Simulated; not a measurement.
# CuB3: before and after

These are results of an electronic-structure code, DFT PBE, scalar-relativistic, plane waves, PAW, not measurements. All cells share a 420 eV cutoff and Γ-centred k meshes spaced at most 0.3 Å⁻¹ (0.19 for metals, 2π included).

The start was the A15 type (Pm-3n, No. 223), relaxed within its symmetry. A cell of 8 atoms (1 times the primitive one) was then disturbed at random, relaxed without symmetry and relaxed once more on a fine mesh. The k mesh leaves about 4 meV/atom of noise in metals.

Before:

```
Cu B
1.0
     3.96327    0.00000    0.00000
     0.00000    3.96327    0.00000
     0.00000    0.00000    3.96327
Cu B
2 6
Cartesian
  0.0000 0.0000 0.0000
  1.9816 1.9816 1.9816
  0.0000 1.9816 0.9908
  0.0000 1.9816 2.9724
  0.9908 0.0000 1.9816
  2.9724 0.0000 1.9816
  1.9816 2.9724 0.0000
  1.9816 0.9908 0.0000
```

After:

```
Cu B
1.0
     3.58184    0.00000    0.00000
     0.00000    3.73755    0.00000
     0.00000    0.00000    5.17823
Cu B
2 6
Direct
  0.50000 0.80531 0.90075
  0.00000 0.19469 0.40075
  0.75502 0.70759 0.53053
  0.24498 0.70759 0.53053
  0.25502 0.29241 0.03053
  0.00000 0.51388 0.78840
  0.74498 0.29241 0.03053
  0.50000 0.48612 0.28840
```

Q: Is this a distortion of the same structure or a reconstruction, and what lowers the energy?

A: A reconstruction, from Pm-3n (No. 223) to Pmn2_1 (No. 31). Each Cu has on average 12 Cu contacts in place of 14, longer on average (3.66 → 3.67 Å); each B has on average 3 Cu contacts in place of 4, shorter on average (2.22 → 2.19 Å); B–B bonds form, at 1.75 Å where the closest pair was 1.98 Å apart.

Q: What does it gain?

A: 923 meV/atom, with the volume going from 7.78 to 8.67 Å³/atom. Against the elements the energy goes from 1.23 to 0.31 eV/atom, so the compound stays hypothetical.

Cost: 4 runs of about 8.5 core-minutes in all, on Intel Xeon 6975P-C (Granite Rapids) (shared hosts).